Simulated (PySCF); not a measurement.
C2H6S, triplet, at the geometry of the source list (a higher spin typed on purpose: for a closed-shell molecule this is an excited state). Base run: B3LYP/def2-SVP (PySCF).

The PySCF input:
```python
from pyscf import gto, scf, dft

mol = gto.M(
    atom='''
C     1.28920000    0.41960000    0.22650000
S     0.02880000    0.52940000   -1.07260000
C    -1.28860000   -0.40750000   -0.25100000
H     1.53640000   -0.62310000    0.40600000
H     2.16240000    0.95180000   -0.13410000
H     0.91720000    0.88640000    1.13440000
H    -0.94620000   -1.41970000   -0.05390000
H    -2.13390000   -0.42670000   -0.92980000
H    -1.56550000    0.08980000    0.67460000
''',
    basis='def2-svp',
    spin=2,
    verbose=4,
)

mf = dft.UKS(mol)
mf.xc = 'b3lyp'
mf.kernel()
```

Each row names what was changed in the base input (with any setting that the change needs).

```
change                            ΔE vs base (mEh)  SCF cycles  <S^2>
--------------------------------  ----------------  ----------  -----
base                                         0.000          10  2.003
init_guess = sap                             0.000          12  2.003
init_guess = atom                            0.000          10  2.003
DIIS = ADIIS                                 0.000          13  2.003
init_guess = vsap                            0.000          12  2.003
conv_tol = 1e-7                              0.000           8  2.003
conv_tol = 1e-4                              0.004           5  2.003
conv_tol_grad = 1e-7                         0.000          14  2.003
damp = 0.5; diis_start_cycle = 5             0.000          11  2.003
solver = newton                              0.000           -  2.003
init_guess = mod_huckel                      0.000          10  2.003
diis_space = 20                              0.000          10  2.003
conv_tol = 1e-12                             0.000          16  2.003
```

Open shells are given as the SCF converged; they aren't shown to be the lowest states, and a large step between rows can be another state.
